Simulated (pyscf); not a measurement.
`[OH][SiH2][ZnH]` + `[H][H]` -> `[ZnH2]` + `[OH][SiH3]`, a four-centre exchange (singlet surface; Si–Zn, H–H broken, H–Zn, H–Si formed). PySCF, gas phase, ωB97X-D3(BJ)/def2-SVP geometries. Energies in eV from the separated reactants.

Small-basis levels: PySCF, no dispersion term, spherical d functions. GFN2-xTB: tblite. Cost: rough CPU time at the saddle relative to B3LYP/6-31G*+LANL2DZ, from one job on a shared machine.

| level | barrier | reaction energy | cost |
|---|---|---|---|
| HF/6-31G*+LANL2DZ | ? | -0.35 | 0.09 |
| MP2/6-31G*+LANL2DZ | 1.56 | +0.04 | 0.1 |
| SVWN5/6-31G*+LANL2DZ | 0.77 | +0.03 | 0.9 |
| BP86/6-31G*+LANL2DZ | 1.15 | -0.01 | 1 |
| B3LYP/LANL2DZ | 0.63 | +0.01 | 0.8 |
| PBE/def2-SVP | ? | +0.04 | 2 |
| GFN2-xTB | 1.93 | -1.24 | – |
| ωB97M-D3(BJ)/def2-TZVP | ? | -0.13 | – |

Question: What belongs in the gaps?

Answer: 
- HF/6-31G*+LANL2DZ, barrier: 1.75
- PBE/def2-SVP, barrier: 1.21
- ωB97M-D3(BJ)/def2-TZVP, barrier: 1.68

Against the last row the barrier runs from -1.04 (B3LYP/LANL2DZ) to +0.26 eV (GFN2-xTB). ωB97M-D3(BJ)/def2-TZVP has limits of its own. On the product side the descent ends in an adduct with a O–Zn contact, 0.36 eV under the separated species and 2.13 eV under the saddle at ωB97X-D3(BJ)/def2-TZVP. At ωB97X-D3(BJ)/def2-TZVP the barrier from the zero used here is 1.79 eV. HO–SiH₂–ZnH lies 0.66 eV over its isomer H₃Si–O–ZnH (electronic energy, ωB97M-D3(BJ)/def2-TZVP). One saddle was located; it need not be the lowest between these sides. In the def2 sets elements up to Kr have no core potential.
